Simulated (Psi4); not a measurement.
**[BH2F2]− (SMILES F[BH2-]F) at BP86/cc-pVDZ-F12 (sweep point 1)**

What is the energy change on altering one bond length of [BH2F2]− at BP86/cc-pVDZ-F12 (sweep point 1)? 

Program for the calculation: Psi4 1.11.

### 1 The molecule

[BH2F2]−: 5 atoms, total charge -1, spin state singlet. SMILES: `F[BH2-]F`. The shape is that of a GFN2-xTB optimisation.

Bond lengths: F1–B2 1.425 Å, B2–F3 1.425 Å, B2–H4 1.225 Å, B2–H5 1.225 Å. Angles: F1–B2–F3 107.4°, F1–B2–H4 109.0°, F1–B2–H5 109.1°, F3–B2–H4 109.0°, F3–B2–H5 109.1°, H4–B2–H5 113.0°.

### 2 A single-point energy at BP86/cc-pVDZ-F12 (sweep point 1)

input.dat reads:

```
memory 1600 mb

molecule {
  -1 1
  F     -1.176970     0.624500     0.383180
  B      0.033530     0.014270    -0.056090
  F      0.407580    -0.947330     0.926670
  H     -0.171950    -0.560090    -1.118950
  H      0.907810     0.868650    -0.134810
  symmetry c1
}

set puream true
set scf_type pk
set dft_radial_points 99
set dft_spherical_points 590

E, wfn = energy('bp86/cc-pVDZ-F12', return_wfn=True)
```

Command:

```sh
$ psi4 -i input.dat -o output.dat -n 1
```

output.dat (excerpt; [...] marks lines left out):

```text
[...]
  Running in c1 symmetry.
[...]
  Nuclear repulsion =   65.473347089984955
[...]
  Multiplicity = 1
[...]
  Nalpha       = 13
  Nbeta        = 13
[...]
    Number of basis functions: 108
[...]
   @RKS iter   1:  -225.71707534757994   -4.21083e-01   6.76607e-03 DIIS/ADIIS
[...]
   @RKS iter   9:  -225.96233372347686   -4.55809e-08   2.49397e-07 DIIS
[...]
    Orbital Energies [Eh]
    ---------------------
    Doubly Occupied:
       1A    -24.010963     2A    -24.010930     3A     -6.309695
       4A     -0.840394     5A     -0.812763     6A     -0.254959
       7A     -0.183750     8A     -0.167290     9A     -0.164756
      10A     -0.101533    11A     -0.086361    12A     -0.078001
      13A     -0.005562
[...]
  @RKS Final Energy:  -225.96233372347686
   => Energetics <=
    Nuclear Repulsion Energy =             65.4733470899849550
    One-Electron Energy =                -450.2201076363397760
    Two-Electron Energy =                 184.7758348639146391
    DFT Exchange-Correlation Energy =     -25.9914080410366672
    Empirical Dispersion Energy =           0.0000000000000000
    VV10 Nonlocal Energy =                  0.0000000000000000
    Total Energy =                       -225.9623337234768599
[...]
 Multipole Moments:
 ------------------------------------------------------------------------------------
     Multipole            Electronic (a.u.)      Nuclear  (a.u.)        Total (a.u.)
 ------------------------------------------------------------------------------------
 L = 1.  Multiply by 2.5417464519 to convert [e a0] to [Debye]
 Dipole X            :         -1.4023073            1.1281114           -0.2741959
 Dipole Y            :         -0.5874411            0.4730045           -0.1144366
 Dipole Z            :          2.3917853           -1.9222466            0.4695388
 Magnitude           :                                                    0.5556490
[...]
```

It took 9.6 s on 1 thread of Intel Xeon 6975P-C (Granite Rapids), shared host; peak memory 0.58 GiB.

### 3 The distorted shape, same level

bf2h2.dat reads:

```
memory 1600 MB

molecule {
  -1 1
  F     -1.012578     1.084011     1.233511
  B      0.197922     0.473781     0.794241
  F      0.571972    -0.487819     1.777001
  H     -0.171950    -0.560090    -1.118950
  H      1.072202     1.328161     0.715521
  symmetry c1
}

set basis cc-pVDZ-F12
set puream true
set scf_type pk
set dft_radial_points 99
set dft_spherical_points 590

energy("bp86")
```

Command:

```sh
$ psi4 bf2h2.dat bf2h2.out -n 1
```

bf2h2.out (excerpt; [...] marks lines left out):

```text
[...]
  Running in c1 symmetry.
[...]
  Nuclear repulsion =   63.213692787616168
[...]
  Multiplicity = 1
[...]
  Nalpha       = 13
  Nbeta        = 13
[...]
    Number of basis functions: 108
[...]
   @RKS iter   1:  -225.66886111072120   -4.84143e-01   6.48788e-03 DIIS/ADIIS
[...]
   @RKS iter   9:  -225.89703585118028   -1.63280e-08   6.10476e-07 DIIS
[...]
    Orbital Energies [Eh]
    ---------------------
    Doubly Occupied:
       1A    -24.064936     2A    -24.064870     3A     -6.409685
       4A     -0.890977     5A     -0.862977     6A     -0.297178
       7A     -0.234028     8A     -0.214761     9A     -0.190608
      10A     -0.149132    11A     -0.132303    12A     -0.105153
      13A      0.002278
[...]
  @RKS Final Energy:  -225.89703585118028
   => Energetics <=
    Nuclear Repulsion Energy =             63.2136927876161678
    One-Electron Energy =                -444.5104803662452468
    Two-Electron Energy =                 181.2221462050596585
    DFT Exchange-Correlation Energy =     -25.8223944776108745
    Empirical Dispersion Energy =           0.0000000000000000
    VV10 Nonlocal Energy =                  0.0000000000000000
    Total Energy =                       -225.8970358511802772
[...]
 Multipole Moments:
 ------------------------------------------------------------------------------------
     Multipole            Electronic (a.u.)      Nuclear  (a.u.)        Total (a.u.)
 ------------------------------------------------------------------------------------
 L = 1.  Multiply by 2.5417464519 to convert [e a0] to [Debye]
 Dipole X            :         -0.9705655            0.9708640            0.0002985
 Dipole Y            :          0.6239266            0.0334641            0.6573908
 Dipole Z            :          4.6375502           -2.7356216            1.9019286
 Magnitude           :                                                    2.0123357
[...]
```

Run time: 9.6 s. Hardware: 1 thread of Intel Xeon 6975P-C (Granite Rapids), shared host; peak memory 0.59 GiB.

### 4 What came out

Level: BP86/cc-pVDZ-F12 (sweep point 1).

| quantity | value |
| --- | --- |
| first shape: total energy | -225.96233 Eh |
| first shape: HOMO energy | -0.15 eV |
| first shape: LUMO energy | 3.84 eV |
| first shape: HOMO–LUMO gap (to an unbound level, set by the basis) | 4.00 eV |
| distorted shape: total energy | -225.89704 Eh |
| distorted shape: HOMO energy | 0.06 eV |
| distorted shape: LUMO energy | 3.68 eV |
| distorted shape: HOMO–LUMO gap (to an unbound level, set by the basis) | 3.61 eV |
| energy change with the B2–H4 bond stretched from 1.225 to 2.206 Å | 1.777 eV |

**Reading.** With the B2–H4 bond stretched from 1.225 to 2.206 Å the energy rises by 1.78 eV (171 kJ/mol). The first shape isn't relaxed at this level, so the change isn't measured from a minimum. The HOMO (distorted shape) lies at positive energy, 0.06 eV, as semi-local functionals often give for anions; only total energies tell whether the electron is bound.
